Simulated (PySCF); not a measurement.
Predicted microwave data (PySCF, PBE0-D3(BJ)/def2-SVP geometry optimisation, gas phase) for one isomer of C5H11Cl:

| Item | Value |
| --- | --- |
| Rotational constants | A = 4494, B = 1507, C = 1208 MHz |
| Dipole components | \|μa\| = 1.99 D, \|μb\| = 0.01 D, \|μc\| = 0.47 D |
| Inertial defect | -29.44 u·Å² |
| κ | -0.82 |

Question: Which structure is it? (One computed conformer of each.)
A. `[CH3:1][CH2:2][C@H:3]([CH3:4])[CH2:5][Cl:6]` with C1–C2–C3–C4 -168°, C2–C3–C5–Cl6 -172°
B. `[CH3:1][CH2:2][CH2:3][CH2:4][CH2:5][Cl:6]` with C1–C2–C3–C4 179°, C2–C3–C4–C5 178°, C3–C4–C5–Cl6 -65° (1-chloropentane)
C. 1-chloro-2,2-dimethylpropane, `ClCC(C)(C)C`
D. `[CH3:1][CH2:2][C:3]([CH3:4])([CH3:5])[Cl:6]` with C1–C2–C3–C4 179°
E. `[CH3:1][CH2:2][CH:3]([Cl:4])[CH2:5][CH3:6]` with C1–C2–C3–Cl4 -62°, C2–C3–C5–C6 -176°

Answer: A. It is CC[C@H](C)CCl, an asymmetric top, point group C1. The candidates at the same level (rigid rotor, commonest isotopes):

| SMILES | A (MHz) | B (MHz) | C (MHz) | μa (D) | μb (D) | μc (D) | Δ (u·Å²) | point group | rotor |
| --- | --- | --- | --- | --- | --- | --- | --- | --- | --- |
| CCC(C)(C)Cl | 3041 | 2404 | 1936 | 0.93 | 1.80 | 0.00 | -115.43 | C1 | asymmetric top |
| CC[C@H](C)CCl | 4494 | 1507 | 1208 | 1.99 | 0.01 | 0.47 | -29.44 | C1 | asymmetric top |
| CCCCCCl | 6526 | 1048 | 954.9 | 0.99 | 1.59 | 0.37 | -30.23 | C1 | near-prolate asymmetric top |
| CCC(Cl)CC | 3907 | 1884 | 1377 | 0.00 | 1.93 | 0.21 | -30.67 | Cs | asymmetric top |
| CC(C)(C)CCl | 4398 | 1718 | 1713 | 1.73 | 0.73 | 0.00 | -113.97 | Cs | – |

`CCCCCCl` has A 45 % too high; `CCC(C)(C)Cl` has C 60 % too high; `CC(C)(C)CCl` has C 42 % too high; `CCC(Cl)CC` has B 25 % too high. No structure here is proved a minimum.

Time and hardware: 5 timed runs behind this (PBE0-D3(BJ)/def2-SVP geometry optimisation; inputs of 17 atoms) took 34 to 64 s of wall time each (median 45 s), on one thread of Arm Neoverse V1 or Arm Neoverse V2. The hosts were shared with other jobs.
